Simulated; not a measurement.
The input, for the program:

```yaml
crystal:
  periodic: [false, false, false]
  atoms:
    - {symbol: Mn, position_ang: [0.000000, 0.000000, 0.658526]}
    - {symbol: C, position_ang: [0.000000, 0.000000, -2.487474]}
    - {symbol: H, position_ang: [0.000000, 0.890458, -3.126080]}
    - {symbol: H, position_ang: [0.000000, -0.890458, -3.126080]}
basis:
  gaussian: {orbitals: STO-3G, fitting: {mean_field: def2-universal-jkfit}}
magnetization: {spin_polarized: false, initial_magnetization: 5}
correlation: {method: sc_nevpt2, electrons: all, active_space: {window: {electrons: 7, orbitals: 6}}}
output: {forces: true}
```

```sh
$ dft run in.yaml --threads 1 --pin off --events-out ev --progress --plain --max-ram 2393MiB
```

Log:

```
375 factors; integrals over basis functions are off by at most 1.3e-2 eV
mean field evaluation 1: about -31930.9074 eV, gradient 3.7e1 eV
mean field evaluation 2: about -31600.5959 eV, gradient 7.3e1 eV
mean field evaluation 4: about -31972.3247 eV, gradient 3.8e1 eV
mean field evaluation 8: about -31973.1907 eV, gradient 3.7e1 eV
mean field evaluation 16: about -31996.7897 eV, gradient 9.8e-2 eV
mean field evaluation 32: about -32000.6483 eV, gradient 3.5e-2 eV
mean field evaluation 64: about -32000.5452 eV, gradient 6.2e-2 eV
mean field evaluation 96: about -32000.6486 eV, gradient 2.3e-5 eV
mean field evaluation 128: about -31997.3813 eV, gradient 3.8e-1 eV
mean field evaluation 160: about -31997.4061 eV, gradient 6.7e-3 eV
mean field evaluation 192: about -32000.0091 eV, gradient 7.6e0 eV
mean field evaluation 224: about -32000.9712 eV, gradient 3.8e0 eV
mean field evaluation 256: about -31975.8416 eV, gradient 4.1e1 eV
mean field evaluation 288: about -32000.2820 eV, gradient 1.1e-6 eV
mean field -32001.04398364 eV, -1176.0166753121 hartree, gradient 2.6e-6 eV, S^2 8.750000; 25 other end points of the search recorded, 0 dependent functions left out
reference -32001.04398364 eV, -1176.0166753121 hartree; 19, 14 occupied and 6, 11 virtual orbitals, 375 factors
state -32001.04398364 eV, -1176.0166753121 hartree
state -32001.04398364 eV, -1176.0166753121 hartree; corrected -32003.43109395 eV, -1176.1043999981 hartree
state -32000.64858169 eV, -1176.0021445586 hartree
state -32000.64858169 eV, -1176.0021445586 hartree; corrected -32004.26222468 eV, -1176.1349434890 hartree
state -32000.64858169 eV, -1176.0021445586 hartree; corrected -32004.26222468 eV, -1176.1349434890 hartree
state -31997.40616955 eV, -1175.8829881102 hartree
state -31997.40616955 eV, -1175.8829881102 hartree; corrected -32000.18486784 eV, -1175.9851033889 hartree
state -32000.64858169 eV, -1176.0021445586 hartree; corrected -32004.26222468 eV, -1176.1349434890 hartree
WARN: 1 active orbitals are nearly empty or full. The corrections depend on them more than the energy does, and are more stable in an active space without them
the calculation of the forces begins
WARN: the results are in doubt because another end's mean lies 0.395 eV lower, and its corrected mean 0.831 eV higher
Error: an active orbital is full or empty, and SC-NEVPT2 has no forces then: leave it out of the active space
```

The run gave no result to rely on (stopped by an error).

Ran on 1 thread of Intel Xeon Platinum 8488C, shared host: 20 s wall, 0.16 GiB peak host memory.
